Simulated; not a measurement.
The input, for the program:

```yaml
crystal:
  periodic: [false, false, false]
  atoms:
    - {symbol: O, position_ang: [0.000000, 0.000000, 1.211275]}
    - {symbol: Ga, position_ang: [0.000000, 0.000000, -0.518425]}
    - {symbol: Si, position_ang: [0.000000, 0.000000, -2.853625]}
    - {symbol: H, position_ang: [0.000000, 0.000000, 2.160775]}
basis:
  gaussian: {orbitals: def2-mTZVP}
magnetization: {spin_polarized: false, initial_magnetization: 8}
hamiltonian: {xc: hf}
accuracy: high
output: {orbitals: {seedname: orbitals}}
```

```sh
$ dft run in.yaml --threads 1 --pin off --events-out ev --progress --plain --max-ram 2393MiB
```

Task: How does this run end?

Result: Converged. The settings were drawn as a stress test.
```
1390 factors; integrals over basis functions are off by at most 4.5e-9 eV
mean field evaluation 1: about -62226.5069 eV, gradient 3.3e1 eV
mean field evaluation 2: about -62226.5815 eV, gradient 3.3e1 eV
mean field evaluation 4: about -62233.0134 eV, gradient 3.0e1 eV
mean field evaluation 8: about -62235.7336 eV, gradient 9.4e-1 eV
mean field evaluation 16: about -62235.7487 eV, gradient 9.4e-6 eV
mean field evaluation 32: about -62235.7335 eV, gradient 1.6e0 eV
mean field evaluation 64: about -62232.3012 eV, gradient 9.1e0 eV
mean field evaluation 96: about -62226.6976 eV, gradient 3.5e1 eV
mean field -62235.74874333 eV, -2287.1215814116 hartree, gradient 8.9e-8 eV, S^2 20.000000; 3 other end points of the search recorded, 0 dependent functions left out
reference -62235.74874333 eV, -2287.1215814116 hartree; 31, 23 occupied and 54, 62 virtual orbitals, 1390 factors
Total energy: -62235.74874333 eV, -2287.1215814116 hartree
```

Time and hardware: the run behind this (4 atoms in its input) needed 18 s (wall time) on one thread of Arm Neoverse N1. The host was shared, and the program was a development build.
